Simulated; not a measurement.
fcc Ir: surface energy of the (100) face by level of theory

No measured value is used here.

```tsv
level (code)	value (J/m²)
LDA	[?]
PBE	2.88
PBEsol	3.32
r²SCAN	3.17
HSE06	3.34
```

Question: What belongs in the gaps?

Answer: 
- LDA, value (J/m²): 3.49

Density-functional levels without +SOC have no spin–orbit coupling. Computed faces are unreconstructed. HSE06: exact exchange on metals is sensitive to the k mesh and can open a false gap. Values are at the level's own relaxed cell; HSE06 at the r²SCAN cell. The program's density-functional and Hartree–Fock values are scalar-relativistic unless marked +SOC, with PAW data made under PBE.
